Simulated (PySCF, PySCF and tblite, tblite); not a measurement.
# C₅H₁₀O: conformers and averaged spectra

Which conformers does C₅H₁₀O (`C=COC(C)C`) populate, and what do their averaged NMR parameters look like?

Computed with tblite 0.8.0 (tight binding) and PySCF 2.14.0 (DFT, with response routines of our own); each step states its level. Atoms count from 0 throughout.

### Step 1. The molecule as given

16 atoms, charge 0, multiplicity 1; geometry from: MMFF94s geometry.

Bonds of the start (Å): C0–C1 1.34, C0–H6 1.08, C0–H7 1.09, C1–H8 1.10, C1–O2 1.35, C3–C4 1.54, C3–C5 1.53, C3–H9 1.08, C4–H10 1.09, C4–H11 1.10, C4–H12 1.10, C5–H13 1.10, C5–H14 1.09, C5–H15 1.09, O2–C3 1.45.

### Step 2. GFN2-xTB relaxation, conformer 1

Job settings and geometry (Å):

```
{"job": {"xc": "GFN2-xTB", "basis": "xTB", "kind": "relax"}, "charge": 0, "multiplicity": 1}
C      2.419400     0.251400     0.222600
C      1.694900    -0.870300     0.122800
O      0.376200    -1.052100    -0.093800
C     -0.471700     0.102600    -0.308700
C     -0.938000     0.647100     1.050500
C     -1.676100    -0.377400    -1.120000
H      3.479200     0.208100     0.410100
H      1.984300     1.245800     0.126100
H      2.171400    -1.851600     0.247200
H      0.038700     0.865000    -0.881400
H     -0.092800     0.995200     1.640700
H     -1.630700     1.484200     0.908700
H     -1.444000    -0.125000     1.642700
H     -1.335000    -0.793000    -2.077900
H     -2.215000    -1.167700    -0.596600
H     -2.368100     0.446500    -1.304300
```

The run is started by

```console
> OMP_NUM_THREADS=1 python ens_run.py task.json out
```

This one command runs the whole study; its stages follow in the order run.

The log of the run:

```text
step      E/eV     max force
  0    -539.85300    1.225
  1    -539.88635    0.422
  2    -539.89390    0.384
  3    -539.89868    0.163
  4    -539.90133    0.123
  5    -539.90282    0.111
  6    -539.90411    0.090
  7    -539.90473    0.068
  8    -539.90519    0.079
  9    -539.90561    0.064
 10    -539.90594    0.047
 11    -539.90613    0.028
 12    -539.90613    0.028
 13    -539.90619    0.025
 14    -539.90637    0.024
 15    -539.90642    0.023
 16    -539.90652    0.023
 17    -539.90663    0.029
 18    -539.90679    0.028
 19    -539.90693    0.029
 20    -539.90706    0.028
 21    -539.90720    0.035
 22    -539.90738    0.034
 23    -539.90757    0.033
 24    -539.90773    0.027
 25    -539.90784    0.021
 26    -539.90792    0.023
 27    -539.90800    0.022
 28    -539.90810    0.029
 29    -539.90822    0.030
 30    -539.90836    0.032
 31    -539.90850    0.029
 32    -539.90864    0.028
 33    -539.90876    0.024
 34    -539.90884    0.021
 35    -539.90891    0.019
 36    -539.90897    0.023
 37    -539.90903    0.023
 38    -539.90909    0.018
 39    -539.90913    0.014
 40    -539.90916    0.015
 41    -539.90920    0.018
 42    -539.90924    0.018
 43    -539.90929    0.020
 44    -539.90933    0.018
 45    -539.90935    0.014
 46    -539.90937    0.014
 47    -539.90940    0.013
 48    -539.90941    0.010
 49    -539.90942    0.008
 50    -539.90943    0.006
 51    -539.90943    0.005
 52    -539.90944    0.005
 53    -539.90944    0.006
 54    -539.90944    0.005
 55    -539.90945    0.005
 56    -539.90945    0.004
 57    -539.90945    0.005
 58    -539.90945    0.004
 59    -539.90946    0.003
```

The energy fell by 0.056 eV, and the atoms moved 0.06 Å (root mean square).

**GFN2-xTB relaxation, conformer 2**

Job settings and geometry (Å):

```
{"job": {"xc": "GFN2-xTB", "basis": "xTB", "kind": "relax"}, "charge": 0, "multiplicity": 1}
C      2.895000     0.489700    -0.024800
C      1.696500    -0.094700    -0.184700
O      0.566700     0.453200     0.327900
C     -0.648100    -0.054900    -0.264500
C     -1.684300     1.054500    -0.211000
C     -1.134500    -1.264700     0.548200
H      3.792100     0.042600    -0.415700
H      2.975800     1.446700     0.498600
H      1.591800    -1.054600    -0.674100
H     -0.492400    -0.347000    -1.300600
H     -1.328900     1.922600    -0.784700
H     -2.640100     0.727700    -0.644400
H     -1.861600     1.399900     0.818000
H     -2.072600    -1.649500     0.158100
H     -0.395300    -2.064400     0.524600
H     -1.267500    -0.998100     1.617600
```

The log of the run:

```text
step      E/eV     max force
  0    -539.74685    1.437
  1    -539.79728    0.985
  2    -539.81235    0.361
  3    -539.81732    0.188
  4    -539.82094    0.126
  5    -539.82211    0.107
  6    -539.82357    0.099
  7    -539.82430    0.083
  8    -539.82529    0.086
  9    -539.82631    0.103
 10    -539.82741    0.098
 11    -539.82825    0.078
 12    -539.82895    0.074
 13    -539.82969    0.068
 14    -539.83055    0.081
 15    -539.83136    0.065
 16    -539.83204    0.081
 17    -539.83267    0.083
 18    -539.83339    0.085
 19    -539.83424    0.092
 20    -539.83520    0.087
 21    -539.83627    0.085
 22    -539.83750    0.096
 23    -539.83888    0.105
 24    -539.84019    0.102
 25    -539.84129    0.072
 26    -539.84226    0.082
 27    -539.84327    0.099
 28    -539.84440    0.093
 29    -539.84547    0.080
 30    -539.84631    0.078
 31    -539.84706    0.069
 32    -539.84805    0.105
 33    -539.84931    0.120
 34    -539.85050    0.089
 35    -539.85136    0.062
 36    -539.85200    0.066
 37    -539.85266    0.070
 38    -539.85345    0.088
 39    -539.85420    0.066
 40    -539.85477    0.063
 41    -539.85512    0.062
 42    -539.85588    0.061
 43    -539.85647    0.067
 44    -539.85691    0.055
 45    -539.85718    0.046
 46    -539.85744    0.049
 47    -539.85766    0.041
 48    -539.85779    0.024
 49    -539.85779    0.024
 50    -539.85784    0.024
 51    -539.85794    0.019
 52    -539.85798    0.017
 53    -539.85805    0.019
 54    -539.85812    0.022
 55    -539.85819    0.019
 56    -539.85824    0.021
 57    -539.85828    0.021
 58    -539.85835    0.021
 59    -539.85843    0.021
 60    -539.85849    0.021
 61    -539.85855    0.020
 62    -539.85860    0.020
 63    -539.85867    0.023
 64    -539.85873    0.019
 65    -539.85878    0.017
 66    -539.85882    0.017
 67    -539.85886    0.017
 68    -539.85890    0.016
 69    -539.85893    0.014
 70    -539.85896    0.014
 71    -539.85899    0.021
 72    -539.85904    0.021
 73    -539.85910    0.021
 74    -539.85916    0.016
 75    -539.85920    0.017
 76    -539.85924    0.018
 77    -539.85928    0.015
 78    -539.85930    0.011
 79    -539.85932    0.009
 80    -539.85933    0.009
 81    -539.85933    0.006
 82    -539.85934    0.008
 83    -539.85935    0.008
 84    -539.85935    0.007
 85    -539.85936    0.005
 86    -539.85936    0.005
 87    -539.85937    0.007
 88    -539.85937    0.006
 89    -539.85937    0.005
 90    -539.85938    0.005
 91    -539.85938    0.005
 92    -539.85938    0.006
 93    -539.85939    0.007
 94    -539.85939    0.007
 95    -539.85940    0.009
 96    -539.85941    0.010
 97    -539.85942    0.011
 98    -539.85943    0.006
 99    -539.85943    0.005
100    -539.85944    0.005
101    -539.85944    0.006
102    -539.85945    0.005
103    -539.85945    0.003
```

Relaxing gained 0.113 eV and moved the atoms by 0.24 Å on average (rms).

### Step 3. GFN2-xTB relaxation, conformer 3

Job settings and geometry (Å):

```
{"job": {"xc": "GFN2-xTB", "basis": "xTB", "kind": "relax"}, "charge": 0, "multiplicity": 1}
C      2.625000     0.725700    -0.681100
C      1.318400     0.560900    -0.413800
O      0.788100    -0.693600    -0.304200
C     -0.586900    -0.783600     0.117100
C     -1.563200    -0.196100    -0.878300
C     -0.800000    -0.255000     1.537400
H      3.044600     1.724400    -0.763400
H      3.275200    -0.119900    -0.828000
H      0.659200     1.387200    -0.251500
H     -0.790400    -1.870300     0.166400
H     -1.363400    -0.587000    -1.890400
H     -2.599600    -0.438100    -0.616200
H     -1.480000     0.896600    -0.932600
H     -1.794300    -0.497300     1.901400
H     -0.063000    -0.679000     2.228500
H     -0.677300     0.833900     1.597300
```

The log of the run:

```text
step      E/eV     max force
  0    -539.76953    1.525
  1    -539.80569    1.168
  2    -539.81920    0.373
  3    -539.82486    0.296
  4    -539.83113    0.125
  5    -539.83268    0.100
  6    -539.83407    0.073
  7    -539.83492    0.066
  8    -539.83555    0.053
  9    -539.83596    0.045
 10    -539.83629    0.041
 11    -539.83655    0.044
 12    -539.83681    0.043
 13    -539.83709    0.056
 14    -539.83734    0.047
 15    -539.83752    0.028
 16    -539.83752    0.028
 17    -539.83758    0.024
 18    -539.83767    0.029
 19    -539.83769    0.015
 20    -539.83772    0.015
 21    -539.83775    0.012
 22    -539.83777    0.013
 23    -539.83780    0.016
 24    -539.83783    0.015
 25    -539.83787    0.016
 26    -539.83792    0.017
 27    -539.83796    0.017
 28    -539.83800    0.016
 29    -539.83803    0.015
 30    -539.83806    0.014
 31    -539.83809    0.014
 32    -539.83812    0.013
 33    -539.83814    0.013
 34    -539.83816    0.013
 35    -539.83817    0.015
 36    -539.83820    0.014
 37    -539.83823    0.017
 38    -539.83828    0.020
 39    -539.83833    0.024
 40    -539.83838    0.020
 41    -539.83842    0.018
 42    -539.83845    0.016
 43    -539.83849    0.023
 44    -539.83852    0.026
 45    -539.83856    0.022
 46    -539.83860    0.016
 47    -539.83864    0.014
 48    -539.83867    0.013
 49    -539.83869    0.013
 50    -539.83870    0.009
 51    -539.83872    0.010
 52    -539.83874    0.011
 53    -539.83875    0.008
 54    -539.83876    0.009
 55    -539.83878    0.009
 56    -539.83879    0.012
 57    -539.83880    0.012
 58    -539.83881    0.009
 59    -539.83882    0.008
 60    -539.83883    0.011
 61    -539.83885    0.014
 62    -539.83887    0.013
 63    -539.83888    0.008
 64    -539.83889    0.008
 65    -539.83890    0.010
 66    -539.83891    0.010
 67    -539.83892    0.007
 68    -539.83892    0.006
 69    -539.83893    0.005
 70    -539.83893    0.005
 71    -539.83893    0.004
 72    -539.83894    0.004
```

Gain 0.069 eV; displacement 0.06 Å root mean square.

### Step 4. Shieldings, conformer 1: PBE0/pcSseg-1 in chloroform

Job settings and geometry (Å):

```
{"job": {"xc": "PBE0", "basis": "pcSseg-1", "solvent": "chloroform", "kind": "nmr", "pop": true}, "charge": 0, "multiplicity": 1}
C      2.365429     0.267507     0.263965
C      1.681421    -0.857337     0.119843
O      0.373329    -1.048524    -0.151247
C     -0.476038     0.081202    -0.318063
C     -0.895801     0.652389     1.036359
C     -1.686753    -0.398291    -1.112577
H      3.419785     0.227007     0.461621
H      1.930877     1.247893     0.189575
H      2.166645    -1.821802     0.206911
H      0.056774     0.849182    -0.897361
H     -0.024045     0.940117     1.618510
H     -1.527746     1.524427     0.892044
H     -1.449621    -0.098800     1.594375
H     -1.368323    -0.809686    -2.066750
H     -2.205716    -1.175224    -0.557586
H     -2.367816     0.428883    -1.291032
```

The log of the run:

```text
coarse grid: 12720 points
cycle   1  E = -271.2783317824  dE =  6.138e-01  |g| = 5.628e-01  |ddm| = 3.316e+00
cycle   2  E = -271.2555719675  dE =  2.276e-02  |g| = 6.794e-01  |ddm| = 8.561e-01
cycle   3  E = -271.3441753397  dE = -8.860e-02  |g| = 9.817e-02  |ddm| = 4.990e-01
cycle   4  E = -271.3457909565  dE = -1.616e-03  |g| = 3.235e-02  |ddm| = 7.693e-02
cycle   5  E = -271.3459941676  dE = -2.032e-04  |g| = 1.077e-02  |ddm| = 2.982e-02
cycle   6  E = -271.3460211885  dE = -2.702e-05  |g| = 2.741e-03  |ddm| = 9.544e-03
cycle   7  E = -271.3460229138  dE = -1.725e-06  |g| = 3.591e-04  |ddm| = 1.994e-03
final grid: 120968 points
cycle   8  E = -271.3944569848  dE = -4.410e-05  |g| = 1.211e-02  |ddm| = 3.386e-02
cycle   9  E = -271.3944274996  dE =  2.949e-05  |g| = 1.770e-02  |ddm| = 1.812e-02
cycle  10  E = -271.3944859046  dE = -5.840e-05  |g| = 2.099e-03  |ddm| = 1.139e-02
cycle  11  E = -271.3944868907  dE = -9.861e-07  |g| = 2.400e-04  |ddm| = 1.852e-03
cycle  12  E = -271.3944869005  dE = -9.833e-09  |g| = 1.340e-04  |ddm| = 2.696e-04
cycle  13  E = -271.3944869049  dE = -4.333e-09  |g| = 2.593e-05  |ddm| = 1.068e-04
cycle  14  E = -271.3944869050  dE = -1.406e-10  |g| = 8.000e-06  |ddm| = 2.163e-05
converged SCF energy = -271.3944869050

GIAO shielding tensors (ppm)
atom      isotropic    diamagn.    paramagn.     s11        s22        s33       span
  0 C      100.260     259.310    -159.050      5.781    118.552    176.447    170.667
  1 C       28.167     249.000    -220.833    -82.012     60.389    106.122    188.134
  2 O      171.999     400.561    -228.562     82.846    166.943    266.208    183.362
  3 C      116.477     246.947    -130.470     83.849    109.334    156.249     72.400
  4 C      166.873     250.258     -83.385    147.478    164.693    188.447     40.970
  5 C      162.217     247.230     -85.013    144.453    154.721    187.476     43.024
  6 H       27.450      29.260      -1.809     25.799     26.356     30.196      4.397
  7 H       27.553      33.979      -6.426     24.953     25.633     32.074      7.121
  8 H       24.981      29.463      -4.481     21.293     26.417     27.234      5.941
  9 H       27.410      34.064      -6.654     24.851     27.813     29.566      4.715
 10 H       29.671      32.224      -2.553     24.108     30.003     34.901     10.793
 11 H       30.784      30.988      -0.203     26.942     28.170     37.242     10.301
 12 H       30.856      31.324      -0.468     27.670     28.738     36.160      8.491
 13 H       30.213      29.832       0.380     26.060     27.772     36.806     10.746
 14 H       30.361      30.190       0.171     27.297     28.499     35.287      7.990
 15 H       30.528      29.556       0.972     26.359     28.402     36.823     10.464
```

Run time: 17 s. Hardware: 1 thread of Arm Neoverse V1, shared host; peak memory 0.85 GiB.

This run: HOMO -6.68 eV, LUMO 0.96 eV; dipole 1.30 D.

### Step 5. Shieldings, conformer 2: PBE0/pcSseg-1 in chloroform

Job settings and geometry (Å):

```
{"job": {"xc": "PBE0", "basis": "pcSseg-1", "solvent": "chloroform", "kind": "nmr", "pop": false}, "charge": 0, "multiplicity": 1}
C      2.865290     0.344284     0.129173
C      1.676068    -0.022472    -0.319887
O      0.533806     0.599624     0.056418
C     -0.687037    -0.020080    -0.317679
C     -1.770874     1.048732    -0.239604
C     -0.998220    -1.199883     0.604415
H      3.757383    -0.143592    -0.212978
H      2.968597     1.144552     0.838545
H      1.562255    -0.830590    -1.038441
H     -0.603277    -0.385594    -1.354833
H     -1.522511     1.879147    -0.895046
H     -2.729604     0.633494    -0.536662
H     -1.841326     1.422107     0.778396
H     -1.931342    -1.670996     0.307785
H     -0.200852    -1.938973     0.558603
H     -1.085955    -0.850817     1.630385
```

The log of the run:

```text
coarse grid: 12720 points
cycle   1  E = -271.2740445844  dE =  6.116e-01  |g| = 5.812e-01  |ddm| = 3.325e+00
cycle   2  E = -271.2444706102  dE =  2.957e-02  |g| = 7.182e-01  |ddm| = 8.996e-01
cycle   3  E = -271.3444253618  dE = -9.995e-02  |g| = 9.327e-02  |ddm| = 5.184e-01
cycle   4  E = -271.3459026145  dE = -1.477e-03  |g| = 2.976e-02  |ddm| = 6.883e-02
cycle   5  E = -271.3460672564  dE = -1.646e-04  |g| = 1.098e-02  |ddm| = 2.646e-02
cycle   6  E = -271.3460955369  dE = -2.828e-05  |g| = 2.553e-03  |ddm| = 9.723e-03
cycle   7  E = -271.3460970408  dE = -1.504e-06  |g| = 4.164e-04  |ddm| = 2.020e-03
final grid: 120968 points
cycle   8  E = -271.3937872259  dE = -3.345e-05  |g| = 1.172e-02  |ddm| = 2.748e-02
cycle   9  E = -271.3937621325  dE =  2.509e-05  |g| = 1.678e-02  |ddm| = 1.687e-02
cycle  10  E = -271.3938145333  dE = -5.240e-05  |g| = 1.949e-03  |ddm| = 1.033e-02
cycle  11  E = -271.3938153747  dE = -8.415e-07  |g| = 2.053e-04  |ddm| = 1.633e-03
cycle  12  E = -271.3938153808  dE = -6.026e-09  |g| = 1.342e-04  |ddm| = 2.520e-04
cycle  13  E = -271.3938153852  dE = -4.452e-09  |g| = 2.177e-05  |ddm| = 1.036e-04
cycle  14  E = -271.3938153853  dE = -9.925e-11  |g| = 7.189e-06  |ddm| = 2.004e-05
converged SCF energy = -271.3938153853

GIAO shielding tensors (ppm)
atom      isotropic    diamagn.    paramagn.     s11        s22        s33       span
  0 C       94.913     255.304    -160.391     -5.348    124.453    165.634    170.983
  1 C       25.994     254.804    -228.810    -78.476     61.421     95.038    173.514
  2 O      180.501     401.065    -220.563     93.645    213.061    234.798    141.154
  3 C      109.220     244.659    -135.439     79.483     90.996    157.180     77.697
  4 C      162.494     247.768     -85.274    145.331    155.133    187.019     41.688
  5 C      162.372     249.999     -87.626    146.593    154.058    186.465     39.872
  6 H       27.399      29.140      -1.741     25.100     26.197     30.900      5.800
  7 H       27.131      31.574      -4.443     24.383     25.354     31.656      7.272
  8 H       25.107      31.943      -6.836     23.008     23.512     28.801      5.793
  9 H       27.681      32.408      -4.726     25.640     26.817     30.587      4.947
 10 H       30.167      29.991       0.176     26.251     27.815     36.435     10.184
 11 H       30.617      29.294       1.323     26.523     28.436     36.890     10.367
 12 H       30.429      30.524      -0.096     27.385     28.753     35.149      7.764
 13 H       30.710      30.382       0.328     26.702     28.328     37.100     10.398
 14 H       30.216      31.528      -1.311     25.887     29.139     35.623      9.735
 15 H       30.642      31.307      -0.665     27.784     28.779     35.362      7.578
```

Run time: 15 s. Hardware: 1 thread of Arm Neoverse V1, shared host; peak memory 0.88 GiB.

Key values: HOMO -6.55 eV, LUMO 0.82 eV; dipole 2.28 D.

### Step 6. Shieldings, conformer 3: PBE0/pcSseg-1 in chloroform

Job settings and geometry (Å):

```
{"job": {"xc": "PBE0", "basis": "pcSseg-1", "solvent": "chloroform", "kind": "nmr", "pop": false}, "charge": 0, "multiplicity": 1}
C      2.590305     0.715492    -0.720969
C      1.324725     0.540732    -0.376143
O      0.782109    -0.696290    -0.247623
C     -0.579744    -0.799468     0.143394
C     -1.528807    -0.176222    -0.881664
C     -0.822167    -0.243305     1.547443
H      3.002296     1.701077    -0.821597
H      3.236438    -0.121935    -0.910139
H      0.674565     1.386475    -0.185209
H     -0.741636    -1.884426     0.160506
H     -1.290478    -0.542336    -1.877642
H     -2.553256    -0.447952    -0.642421
H     -1.451192     0.908686    -0.882316
H     -1.824015    -0.505130     1.876322
H     -0.101050    -0.666402     2.242958
H     -0.725693     0.839949     1.563689
```

The log of the run:

```text
coarse grid: 12720 points
cycle   1  E = -271.2716619656  dE =  6.064e-01  |g| = 5.787e-01  |ddm| = 3.323e+00
cycle   2  E = -271.2470175449  dE =  2.464e-02  |g| = 7.002e-01  |ddm| = 8.812e-01
cycle   3  E = -271.3411461153  dE = -9.413e-02  |g| = 9.401e-02  |ddm| = 5.039e-01
cycle   4  E = -271.3426435649  dE = -1.497e-03  |g| = 2.962e-02  |ddm| = 6.864e-02
cycle   5  E = -271.3428098689  dE = -1.663e-04  |g| = 1.035e-02  |ddm| = 2.636e-02
cycle   6  E = -271.3428341020  dE = -2.423e-05  |g| = 3.052e-03  |ddm| = 9.556e-03
cycle   7  E = -271.3428362608  dE = -2.159e-06  |g| = 3.851e-04  |ddm| = 2.546e-03
final grid: 120968 points
cycle   8  E = -271.3911006658  dE = -4.548e-05  |g| = 1.179e-02  |ddm| = 3.447e-02
cycle   9  E = -271.3910755505  dE =  2.512e-05  |g| = 1.679e-02  |ddm| = 1.731e-02
cycle  10  E = -271.3911287040  dE = -5.315e-05  |g| = 1.916e-03  |ddm| = 1.045e-02
cycle  11  E = -271.3911294828  dE = -7.787e-07  |g| = 2.522e-04  |ddm| = 1.639e-03
cycle  12  E = -271.3911294926  dE = -9.816e-09  |g| = 1.512e-04  |ddm| = 3.156e-04
cycle  13  E = -271.3911294982  dE = -5.628e-09  |g| = 2.604e-05  |ddm| = 1.191e-04
cycle  14  E = -271.3911294983  dE = -1.479e-10  |g| = 7.293e-06  |ddm| = 2.290e-05
converged SCF energy = -271.3911294983

GIAO shielding tensors (ppm)
atom      isotropic    diamagn.    paramagn.     s11        s22        s33       span
  0 C       94.634     254.695    -160.062     -6.473    124.433    165.940    172.413
  1 C       32.541     257.188    -224.646    -79.586     58.012    119.197    198.783
  2 O      186.423     399.473    -213.050    101.266    192.718    265.285    164.019
  3 C      113.382     243.358    -129.976     81.458    100.038    158.650     77.192
  4 C      164.338     250.004     -85.665    146.480    159.225    187.310     40.830
  5 C      164.206     249.981     -85.775    146.660    158.804    187.154     40.494
  6 H       27.361      29.723      -2.361     24.991     26.053     31.041      6.050
  7 H       27.137      30.865      -3.728     24.234     25.388     31.789      7.555
  8 H       24.840      33.192      -8.352     22.204     22.285     30.030      7.826
  9 H       27.345      31.081      -3.736     24.077     26.555     31.403      7.326
 10 H       30.341      30.434      -0.092     26.446     27.876     36.702     10.256
 11 H       30.625      29.875       0.750     26.606     28.340     36.929     10.324
 12 H       30.264      31.462      -1.198     26.832     29.564     34.396      7.564
 13 H       30.638      29.892       0.745     26.599     28.372     36.942     10.343
 14 H       30.332      30.440      -0.107     26.441     27.867     36.690     10.250
 15 H       30.291      31.470      -1.180     26.867     29.595     34.410      7.542
```

Wall time 15 s (1 thread of Arm Neoverse V1, shared host); peak memory 0.85 GiB.

This run: HOMO -6.52 eV, LUMO 0.88 eV; dipole 2.48 D.

(Part 1 of 2 ends here.)
